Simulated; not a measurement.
These are frozen-core CCSD(T)/cc-pVQZ // CAM-B3LYP-D3(BJ)/def2-TZVP values and carry that method's errors.

Input:
```yaml
crystal:
  periodic: [false, false, false]
  atoms:
    - { symbol: C, position_ang: [1.625047, -0.113403, 0.369121] }
    - { symbol: C, position_ang: [0.349971, -0.024421, 0.07952] }
    - { symbol: C, position_ang: [-0.797206, 0.821179, -0.229377] }
    - { symbol: C, position_ang: [-0.91911, -0.701407, -0.160472] }
    - { symbol: H, position_ang: [2.098029, -1.073111, 0.534878] }
    - { symbol: H, position_ang: [2.245538, 0.769998, 0.451718] }
    - { symbol: H, position_ang: [-1.247044, 1.398801, 0.568512] }
    - { symbol: H, position_ang: [-0.851923, 1.286861, -1.205478] }
    - { symbol: H, position_ang: [-1.054052, -1.238217, -1.0912] }
    - { symbol: H, position_ang: [-1.449248, -1.126281, 0.682775] }
basis:
  gaussian: { orbitals: cc-pVQZ }
correlation:
  method: ccsd_t
```

Output:

```
WARN dft: RAYON_NUM_THREADS=6 ignored (pool sized by the plan → 6); use --threads N
Functional definition: HF
2312 factors; integrals over basis functions are off by at most 1.1e-3 eV
mean field evaluation 1: about -4213.4247 eV, gradient 3.3e1 eV
mean field evaluation 2: about -4213.4254 eV, gradient 3.3e1 eV
mean field evaluation 4: about -4216.4272 eV, gradient 4.1e0 eV
mean field evaluation 8: about -4216.4763 eV, gradient 2.7e-4 eV
mean field evaluation 16: about -4216.4760 eV, gradient 2.7e-1 eV
mean field -4216.47630262 eV, -154.9526460909 hartree, gradient 2.4e-6 eV, S^2 0.000000; 0 other end points of the search recorded, 0 dependent functions left out
4 core orbitals not correlated
reference -4216.47630262 eV, -154.9526460909 hartree; 11, 11 occupied and 385, 385 virtual orbitals, 2312 factors
second order -18.97512960 eV of doubles, -0.00000000 eV of singles
cycle   1  -19.10066798 eV  change   -1.3e-1 eV  update   8.7e-2
cycle   2  -19.57630199 eV  change   -4.8e-1 eV  update   2.6e-2
cycle   3  -19.65944350 eV  change   -8.3e-2 eV  update   1.1e-2
cycle   4  -19.65510168 eV  change    4.3e-3 eV  update   2.9e-3
cycle   5  -19.65647872 eV  change   -1.4e-3 eV  update   1.1e-3
cycle   6  -19.65662872 eV  change   -1.5e-4 eV  update   2.6e-4
cycle   7  -19.65648701 eV  change    1.4e-4 eV  update   8.3e-5
cycle   8  -19.65649831 eV  change   -1.1e-5 eV  update   3.2e-5
cycle   9  -19.65650985 eV  change   -1.2e-5 eV  update   1.1e-5
perturbative correction -0.91955109 eV, -0.0337928792 hartree
Total energy: -4237.05236355 eV, -155.7088023833 hartree
```

Cost: about 40 core-minutes (a rough figure).
